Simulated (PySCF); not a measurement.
## Dipole moment and polarisability of `C=C1CC(C)C1`

Compound: C₆H₁₀.
Structure used (GFN2-xTB), in Å, numbered top down from 1:
```xyz
16
C6H10 angstrom
C      2.420    0.563   -0.479
C      1.203    0.165   -0.175
C      0.312    0.361    1.022
C     -0.733   -0.562    0.358
C     -2.094    0.063    0.112
C      0.180   -0.682   -0.882
H      2.887    0.293   -1.411
H      3.000    1.175    0.192
H      0.724    0.006    1.966
H     -0.028    1.388    1.158
H     -0.851   -1.510    0.886
H     -2.715   -0.598   -0.490
H     -1.988    1.010   -0.413
H     -2.604    0.248    1.056
H     -0.231   -0.221   -1.780
H      0.510   -1.690   -1.131
```

Level: CAM-B3LYP/def2-SVPD (PySCF), static field, nuclei fixed, core orbitals frozen in the response. The polarisability tensor in these axes (au):

```
x   85.68  6.76 -5.11
y    6.76 60.35  2.53
z   -5.11  2.53 64.81
```

Problem. Give the principal values, the mean and the anisotropy Δα = √{½[(α1 − α2)² + (α2 − α3)² + (α1 − α3)²]}.

Solution. Principal values 56.81, 65.83 and 88.19 au; mean 70.28 au = 10.41 Å³ = 11.59 × 10⁻⁴⁰ C²·m²/J; Δα = 27.98 au (40 % of the mean).

Problem. What is the dipole moment, and where does it point?

Solution. (-0.57, -0.25, 0.18) D, 0.65 D in size, pointing from the negative to the positive side. Measured along this direction, the outermost atoms are H8 and H7 at the negative end and H12 and H14 at the positive end.

Problem. Give the eigenvalues of the traceless quadrupole moment Θ = ½Σq(3rr − r²1), origin at the centre of nuclear charge.

Solution. -1.51, -0.17, 1.68 D·Å. The values depend on the origin, since the dipole doesn't vanish. The electronic extent ⟨r²⟩ about the same centre is 641 bohr², a root-mean-square distance of 1.98 Å for the 46 electrons.

Problem. What would n − 1 = 2πNα be for an ideal gas of these molecules at 400 K and 1 atm, electronic part alone?

Solution. N = p/kT = 1.8347 × 10¹⁹ cm⁻³, so n − 1 = 2π × N × 10.41 × 10⁻²⁴ cm³ = 1201 × 10⁻⁶ at long wavelengths, for an ideal gas.

Problem. In a dilute gas of rigid molecules at 273 K, how does the orientational term μ²/3kT compare with the electronic polarisability?

Solution. In Gaussian units μ²/3kT = 3.71 Å³ against 10.41 Å³, a ratio of 0.36; the Debye molar polarisation (4π/3)N_A(α + μ²/3kT) is 35.6 cm³/mol, leaving out the vibrational part.

Problem. What depolarisation ratio follows for Rayleigh scattering of linearly polarised light, taking the static tensor?

Solution. ρ = 3Δα²/(45ᾱ² + 4Δα²) = 2349.2/(222270 + 3132.3) = 0.0104.

Isolated species at its GFN2-xTB geometry, gas phase.

The run behind these numbers computed excited states as well. Hardware: one thread of an Arm Neoverse V1, shared host. Cost: 32 s of wall time.
